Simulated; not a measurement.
# Worked example: correlation energy of HCSi, doublet

Geometry: a PBE0/def2-TZVP stationary point for this spin, not checked as a minimum.

```xyz
3

Si    0.0000    0.0000    1.4814
C     0.0000    0.0000   -0.2010
H     0.0000    0.0000   -1.2804
```

Basis cc-pVDZ. Correlated methods freeze the noble-gas cores, which leaves 9 electrons in 31 orbitals. Prefix R: restricted or restricted open-shell reference; prefix U: unrestricted.

Full CI isn't at hand for all of this; UCCSDTQ serves as the reference, and is uncertain by about the last step of the cluster series.

Unrestricted rows (U) aren't spin-pure: their determinants' ⟨S²⟩ exceeds S(S+1) by up to 0.33, so they mix in states of higher spin.

Runs differ by some tens of microhartree through their thresholds and, for an open shell, their frozen cores, so steps under 0.03 kcal/mol mean nothing.

```
    level  total energy (hartree)
      UHF             -327.257791
     UMP2             -327.425367
    UCCSD             -327.467606
 UCCSD(T)             -327.476395
   UCCSDT             -327.478339
UCCSDT(Q)             -327.479254
  UCCSDTQ             -327.479165
```

Q: What is the correlation energy at UCCSDTQ, and what share of it do UMP2 and UCCSD(T) recover?

A: E(corr) = -327.479165 − (-327.257791) = -0.221374 hartree = -6.024 eV. UMP2: -0.167576 / -0.221374 = 75.70 %. UCCSD(T): -0.218604 / -0.221374 = 98.75 %.

Q: By how many kcal/mol does UCCSD(T) miss UCCSDTQ (1 hartree = 627.509 kcal/mol), and which steps make up the rest?

A: -327.476395 − (-327.479165) = 0.002770 hartree = 1.74 kcal/mol. Steps: UCCSDT − UCCSD(T) = -1.22, UCCSDT(Q) − UCCSDT = -0.57, UCCSDTQ − UCCSDT(Q) = 0.06 kcal/mol. Differences between like states or geometries often cancel part of this.

Run times: 79 timed runs behind this (inputs of 3 atoms) needed 0.34 to 88 s of wall time each (median 2.9 s), on 1 to 2 threads of AMD EPYC 7R13, plus one NVIDIA H100 GPU for 10 of the runs. Among them: PBE0/cc-pVDZ (5 runs), 0.69 to 3.6 s each on one thread; CCSD(T)/cc-pVDZ (8 runs), 1 to 4.5 s each on one thread; CCSDT(Q)/cc-pVDZ (8 runs), 2.3 to 11 s each on one thread; CCSDTQ/cc-pVDZ (8 runs), 15 to 88 s each on one NVIDIA H100 GPU, with 2 threads. This isn't a like-for-like benchmark. The hosts and some GPUs were shared with other jobs. The program was a development build.
